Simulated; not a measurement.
Cohesive energy (eV/atom) of solids drawn from the class of elemental solids other than molecular ones, at two levels: r²SCAN (PAW), and HSE06 (plane waves, PAW).

| solid | r²SCAN | HSE06 | shift (eV/atom) |
|---|---|---|---|
| hcp Tl | 2.09 | 1.97 | -0.12 |
| α-phase B | 6.19 | 6.21 | +0.02 |
| fcc Al | 3.59 | 3.42 | -0.17 |
| bcc Ba | 2.04 | 1.77 | -0.27 |
| body-centred tetragonal In | 2.40 | 2.32 | -0.08 |
| bcc Na | 1.08 | 1.04 | -0.04 |

The shifts run from -0.27 eV/atom to +0.02 eV/atom, with a median of -0.10 eV/atom.

Over all 6 rows HSE06 is the larger in 1.

Database compounds that came out metallic weren't drawn.

Spin–orbit coupling is left out, also for the solids with elements from indium on (hcp Tl, bcc Ba, body-centred tetragonal In); its size isn't shown.

Free atoms are spin-polarised, in the lowest state found; at levels without +SOC their spin–orbit coupling is left out. Each level is taken at its own relaxed cell. The program's density-functional and Hartree–Fock values are scalar-relativistic unless marked +SOC, with PAW data made under PBE.
